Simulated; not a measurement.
Input file:

```yaml
crystal:
  periodic: [false, false, false]
  atoms:
    - {symbol: Be, position_ang: [0.000000, 0.000000, 0.163857]}
    - {symbol: H, position_ang: [0.000000, 0.390364, -1.472267]}
    - {symbol: H, position_ang: [0.000000, 0.000000, 1.479455]}
    - {symbol: H, position_ang: [0.000000, -0.390364, -1.472267]}
basis:
  gaussian: {orbitals: "6-31++G**", point_charges: [{charge: -1.00, position_ang: [4.577, -0.682, -0.001]}]}
total_charge: 1
magnetization: {spin_polarized: false, initial_magnetization: 2}
hamiltonian: {pseudopotentials: {relativity: scalar}}
correlation: {method: fic_mrcisd_q, electrons: outside_noble_gas, active_space: {window: {electrons: 4, orbitals: 3}, states: [{multiplicity: 3, weights: [1, 0.5, 1]}]}}
accuracy: high
```

```sh
$ dft run in.yaml --threads 1 --pin off --events-out ev --progress --plain --max-ram 2393MiB
```

The program prints:

```
698 factors; integrals over basis functions are off by at most 3.0e-9 eV
mean field evaluation 1: about -431.5494 eV, gradient 1.1e1 eV
mean field evaluation 2: about -431.5519 eV, gradient 1.1e1 eV
mean field evaluation 4: about -434.1322 eV, gradient 1.4e0 eV
mean field evaluation 8: about -434.1598 eV, gradient 1.1e-2 eV
mean field evaluation 16: about -434.1598 eV, gradient 1.3e-8 eV
mean field evaluation 32: about -434.1195 eV, gradient 4.9e-1 eV
mean field -434.15980075 eV, -15.9550783933 hartree, gradient 4.4e-8 eV, S^2 2.000000; 7 other end points of the search recorded, 0 dependent functions left out
reference -434.15980075 eV, -15.9550783933 hartree; 4, 2 occupied and 33, 35 virtual orbitals, 698 factors
state -433.24617728 eV, -15.9215033501 hartree
state -426.05282461 eV, -15.6571525155 hartree
state -421.82620364 eV, -15.5018270597 hartree
contracted CI cycle   1: correlation 0.00000000 eV, 0.0000000000 hartree, residual 1.06e1 eV
contracted CI cycle   2: correlation -1.97055857 eV, -0.0724166918 hartree, residual 2.67e0 eV
contracted CI cycle   3: correlation -2.09317486 eV, -0.0769227575 hartree, residual 6.21e-1 eV
contracted CI cycle   4: correlation -2.10130894 eV, -0.0772216793 hartree, residual 2.01e-1 eV
...
state -433.24617728 eV, -15.9215033501 hartree; corrected -435.56646842 eV, -16.0067724768 hartree
...
state -426.05282461 eV, -15.6571525155 hartree; corrected -430.96593411 eV, -15.8377059592 hartree
...
contracted CI cycle 291: correlation -1.28331122 eV, -0.0471608173 hartree, residual 8.30e0 eV
contracted CI cycle 292: correlation -1.28330985 eV, -0.0471607670 hartree, residual 8.30e0 eV
contracted CI cycle 293: correlation -1.28330983 eV, -0.0471607664 hartree, residual 8.30e0 eV
contracted CI cycle 294: correlation -1.28330851 eV, -0.0471607179 hartree, residual 8.31e0 eV
contracted CI cycle 295: correlation -1.28330849 eV, -0.0471607173 hartree, residual 8.31e0 eV
contracted CI cycle 296: correlation -1.28330722 eV, -0.0471606704 hartree, residual 8.31e0 eV
contracted CI cycle 297: correlation -1.28330720 eV, -0.0471606699 hartree, residual 8.31e0 eV
contracted CI cycle 298: correlation -1.28330597 eV, -0.0471606245 hartree, residual 8.31e0 eV
contracted CI cycle 299: correlation -1.28330596 eV, -0.0471606240 hartree, residual 8.31e0 eV
contracted CI cycle 300: correlation -1.28330476 eV, -0.0471605802 hartree, residual 8.31e0 eV
state -421.82620364 eV, -15.5018270597 hartree; corrected -424.36458294 eV, -15.5951107782 hartree
WARN: the results are in doubt because the states' residual is 8.3e0 eV, above 3.2e-5 eV
Total energy: -430.16560736 eV, -15.8082944938 hartree
Relativity: scalar
In doubt: the states' residual is 8.3e0 eV, above 3.2e-5 eV
```

The run gave no result to rely on (not converged).

Ran on 1 thread of AMD EPYC 7B13, shared host: 2.3 s wall, 0.11 GiB peak host memory.
